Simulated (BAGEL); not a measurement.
**doublet [SF4]+: levels of theory compared**

Wanted: a comparison of 5 runs (UHF/STO-3G, UHF/3-21G, ROHF/6-31G*, ROHF/6-311+G**, UHF/6-311+G**) of doublet [SF4]+. 

Program for the calculation: BAGEL 1.2.2.

## Step 1: The structure to begin with

[SF4]+ has 5 atoms, charge +1, and is taken as a doublet. SMILES of the parent species: `FS(F)(F)F`. Geometry: relaxed at PBE0-D4/def2-TZVP. That shape belongs to the parent species and isn't relaxed for this state.

Bond lengths: F1–S2 1.553 Å, S2–F3 1.649 Å, S2–F4 1.649 Å, S2–F5 1.553 Å. Angles: F1–S2–F3 87.6°, F1–S2–F4 87.6°, F1–S2–F5 101.3°, F3–S2–F4 172.5°, F3–S2–F5 87.6°, F4–S2–F5 87.6°.

## Step 2: The energy at UHF/STO-3G (density fitting with qzvpp-jkfit) (run 1)

calc.json

```json
{ "bagel": [

{
  "title": "molecule",
  "basis": "sto-3g",
  "df_basis": "qzvpp-jkfit",
  "angstrom": "true",
  "geometry": [
    { "atom": "F", "xyz": [   -0.561200,   -0.228000,    1.172800 ] },
    { "atom": "S", "xyz": [    0.064000,   -0.357400,   -0.243000 ] },
    { "atom": "F", "xyz": [    1.536700,   -0.462000,    0.491400 ] },
    { "atom": "F", "xyz": [   -1.440100,   -0.077300,   -0.858200 ] },
    { "atom": "F", "xyz": [    0.400600,    1.124600,   -0.563100 ] }
  ]
},
{ "title": "uhf", "charge": 1, "nopen": 1 },
{ "title": "print", "file": "orbitals.molden", "orbitals": "true" }

]}
```

Command:

```sh
BAGEL_NUM_THREADS=1 BAGEL calc.json > calc.out
```

Log:

```text
* using 1 threads per process

  ===============================================================
  ===============================================================

  *** Geometry ***

  { "atom" : "F", "xyz" : [     -1.060514,     -0.430858,      2.216271 ] },
  { "atom" : "S", "xyz" : [      0.120942,     -0.675388,     -0.459203 ] },
  { "atom" : "F", "xyz" : [      2.903942,     -0.873053,      0.928611 ] },
  { "atom" : "F", "xyz" : [     -2.721395,     -0.146076,     -1.621763 ] },
  { "atom" : "F", "xyz" : [      0.757024,      2.125186,     -1.064105 ] },

  Number of auxiliary basis functions:      436

  Since a DF basis is specified, we compute 2- and 3-index integrals:
    o Being stored without compression. Storage requirement is 0.003 GB

  Number of basis functions:       29
  Number of electrons      :       52

    * METHOD: MOLECULE                             0.14

  *** Open-shell HF ***

  === Nuclear Repulsion ===
   298.7190389404

      * DIIS with orbital gradients will be used.

  === UHF iteration (sto-3g) ===
      0       -784.39692354          0.06204061           0.06
      1       -784.74637064          0.01962860           0.05
      2       -784.78880712          0.00583191           0.05
      3       -784.80010856          0.00331086           0.04
      4       -784.80806052          0.00088985           0.05
      5       -784.80869248          0.00045269           0.04
      6       -784.80887747          0.00031138           0.04
      7       -784.80893353          0.00024211           0.04
      8       -784.80901610          0.00006220           0.04
      9       -784.80901847          0.00001476           0.04
     10       -784.80901872          0.00000409           0.04
     11       -784.80901886          0.00000218           0.06
     12       -784.80901895          0.00000134           0.05
     13       -784.80901901          0.00000081           0.04
     14       -784.80901903          0.00000039           0.04
     15       -784.80901903          0.00000010           0.04
     16       -784.80901903          0.00000006           0.04
     17       -784.80901903          0.00000004           0.04
     18       -784.80901903          0.00000002           0.04
     19       -784.80901903          0.00000001           0.04
    * SCF iteration converged.

    * S^2 (UHF) is 0.8957

    * Permanent dipole moment:
           (   -0.080845,     0.451806,     0.307188) a.u.

    * METHOD: UHF                                  0.97

    * METHOD: PRINT                                0.00

  ===============================================================
```

Run time: 1.4 s. Hardware: 1 thread of Intel Xeon Platinum 8488C (Sapphire Rapids), shared host.

## Step 3: The energy at UHF/3-21G (density fitting with qzvpp-jkfit) (run 2)

hf.json

```json
{ "bagel" : [

{
  "title" : "molecule",
  "basis" : "3-21g",
  "df_basis" : "qzvpp-jkfit",
  "angstrom" : "true",
  "geometry" : [
    { "atom" : "F", "xyz" : [      -0.561200,      -0.228000,       1.172800 ] },
    { "atom" : "S", "xyz" : [       0.064000,      -0.357400,      -0.243000 ] },
    { "atom" : "F", "xyz" : [       1.536700,      -0.462000,       0.491400 ] },
    { "atom" : "F", "xyz" : [      -1.440100,      -0.077300,      -0.858200 ] },
    { "atom" : "F", "xyz" : [       0.400600,       1.124600,      -0.563100 ] }
  ]
},

{ "title" : "uhf", "charge" : 1, "nopen" : 1 },

{ "title" : "print", "file" : "orbitals.molden", "orbitals" : "true" }

]}
```

Command:

```sh
BAGEL_NUM_THREADS=1 BAGEL hf.json > hf.out
```

Log:

```text
* using 1 threads per process

  ===============================================================
  ===============================================================

  *** Geometry ***

  { "atom" : "F", "xyz" : [     -1.060514,     -0.430858,      2.216271 ] },
  { "atom" : "S", "xyz" : [      0.120942,     -0.675388,     -0.459203 ] },
  { "atom" : "F", "xyz" : [      2.903942,     -0.873053,      0.928611 ] },
  { "atom" : "F", "xyz" : [     -2.721395,     -0.146076,     -1.621763 ] },
  { "atom" : "F", "xyz" : [      0.757024,      2.125186,     -1.064105 ] },

  Number of auxiliary basis functions:      436

  Since a DF basis is specified, we compute 2- and 3-index integrals:
    o Being stored without compression. Storage requirement is 0.008 GB

  Number of basis functions:       49
  Number of electrons      :       52

    * METHOD: MOLECULE                             0.11

  *** Open-shell HF ***

  === Nuclear Repulsion ===
   298.7190389404

      * DIIS with orbital gradients will be used.

  === UHF iteration (3-21g) ===
      0       -790.09859084          0.07204700           0.07
      1       -790.38004710          0.05071294           0.07
      2       -790.47448719          0.03172405           0.07
      3       -790.52774764          0.00308210           0.07
      4       -790.53481489          0.00179016           0.07
      5       -790.53773223          0.00090872           0.07
      6       -790.53866948          0.00037937           0.08
      7       -790.53876968          0.00017779           0.07
      8       -790.53879452          0.00012108           0.07
      9       -790.53880672          0.00008501           0.07
     10       -790.53881527          0.00004931           0.07
     11       -790.53881723          0.00002266           0.07
     12       -790.53881773          0.00000549           0.07
     13       -790.53881776          0.00000209           0.07
     14       -790.53881777          0.00000091           0.07
     15       -790.53881778          0.00000031           0.07
     16       -790.53881778          0.00000021           0.09
     17       -790.53881778          0.00000016           0.09
     18       -790.53881778          0.00000007           0.10
     19       -790.53881778          0.00000002           0.10
     20       -790.53881778          0.00000001           0.09
     21       -790.53881778          0.00000001           0.10
     22       -790.53881778          0.00000000           0.09
    * SCF iteration converged.

    * S^2 (UHF) is 0.8601

    * Permanent dipole moment:
           (   -0.175792,     0.982555,     0.668115) a.u.

    * METHOD: UHF                                  1.88

    * METHOD: PRINT                                0.01

  ===============================================================
```

It took 2.2 s on 1 thread of Intel Xeon Platinum 8488C (Sapphire Rapids), shared host.

Runs 3 to 4 aren't shown in full; the table further down has their settings and results.

## Step 4: A single-point energy at UHF/6-311+G(d,p) (density fitting with qzvpp-jkfit) (run 5)

Edit calc.json of step 2 so:

```diff
@@ -4,3 +4,3 @@
   "title": "molecule",
-  "basis": "sto-3g",
+  "basis": "6-311+gss.json",
   "df_basis": "qzvpp-jkfit",
@@ -15,4 +15,12 @@
 },
-{ "title": "uhf", "charge": 1, "nopen": 1 },
-{ "title": "print", "file": "orbitals.molden", "orbitals": "true" }
+{
+  "title": "uhf",
+  "charge": 1,
+  "nopen": 1
+},
+{
+  "title": "print",
+  "file": "orbitals.molden",
+  "orbitals": "true"
+}
```

The basis set 6-311+G** is read from a file made from the Basis Set Exchange's data (not shown).

Command:

```sh
BAGEL_NUM_THREADS=1 BAGEL calc.json > calc.out
```

Log:

```text
* using 1 threads per process

  ===============================================================
  ===============================================================

  *** Geometry ***

  { "atom" : "F", "xyz" : [     -1.060514,     -0.430858,      2.216271 ] },
  { "atom" : "S", "xyz" : [      0.120942,     -0.675388,     -0.459203 ] },
  { "atom" : "F", "xyz" : [      2.903942,     -0.873053,      0.928611 ] },
  { "atom" : "F", "xyz" : [     -2.721395,     -0.146076,     -1.621763 ] },
  { "atom" : "F", "xyz" : [      0.757024,      2.125186,     -1.064105 ] },

  Number of auxiliary basis functions:      436

  Since a DF basis is specified, we compute 2- and 3-index integrals:
    o Being stored without compression. Storage requirement is 0.049 GB

  Number of basis functions:      118
  Number of electrons      :       52

    * METHOD: MOLECULE                             0.22

  *** Open-shell HF ***

  === Nuclear Repulsion ===
   298.7190389404

      * DIIS with orbital gradients will be used.

  === UHF iteration (6-311+gss.json) ===
      0       -794.13852085          0.06853092           0.22
      1       -794.39735138          0.06071889           0.22
      2       -794.59185674          0.04377638           0.21
      3       -794.79664786          0.00237034           0.22
      4       -794.80105684          0.00131671           0.22
      5       -794.80311287          0.00086659           0.25
      6       -794.80420607          0.00053254           0.22
      7       -794.80517792          0.00034008           0.22
      8       -794.80559575          0.00008127           0.22
      9       -794.80560850          0.00003688           0.21
     10       -794.80560933          0.00001241           0.22
     11       -794.80560973          0.00000645           0.22
     12       -794.80560984          0.00000533           0.22
     13       -794.80560995          0.00000387           0.22
     14       -794.80561001          0.00000229           0.21
     15       -794.80561003          0.00000112           0.21
     16       -794.80561004          0.00000048           0.21
     17       -794.80561004          0.00000032           0.22
     18       -794.80561004          0.00000013           0.22
     19       -794.80561004          0.00000006           0.22
     20       -794.80561004          0.00000005           0.21
     21       -794.80561004          0.00000004           0.26
     22       -794.80561004          0.00000003           0.24
     23       -794.80561004          0.00000002           0.24
     24       -794.80561004          0.00000001           0.26
     25       -794.80561004          0.00000001           0.25
    * SCF iteration converged.

    * S^2 (UHF) is 0.8406

    * Permanent dipole moment:
           (   -0.159571,     0.891699,     0.606312) a.u.

    * METHOD: UHF                                  6.04

    * METHOD: PRINT                                0.04

  ===============================================================
```

Run time: 6.6 s. Hardware: 1 thread of Intel Xeon Platinum 8488C (Sapphire Rapids), shared host; peak memory 0.14 GiB.

## Step 5: The series

| run | level | energy (Eh) | ⟨S²⟩ | wall time |
| --- | --- | --- | --- | --- |
| 1 | UHF/STO-3G (density fitting with qzvpp-jkfit) | -784.809019 | 0.896 | 1.4 s |
| 2 | UHF/3-21G (density fitting with qzvpp-jkfit) | -790.538818 | 0.860 | 2.2 s |
| 3 | ROHF/6-31G* (density fitting with qzvpp-jkfit, spherical functions) | -794.675737 | 0.750 | 2.9 s |
| 4 | ROHF/6-311+G** (density fitting with qzvpp-jkfit) | -794.786082 | 0.750 | 6.6 s |
| 5 | UHF/6-311+G** (density fitting with qzvpp-jkfit) | -794.805610 | 0.841 | 6.6 s |

## Step 6: Results

```
           quantity          value
run 5: total energy  -794.80561 Eh
        run 5: ⟨S²⟩          0.841
```

In run 1 the basis is minimal, so dipoles, gaps and forces are rough. Spin contamination of the reference: run 1 ⟨S²⟩ = 0.90, run 2 ⟨S²⟩ = 0.86. All runs together took 20 s, the longest 6.6 s.
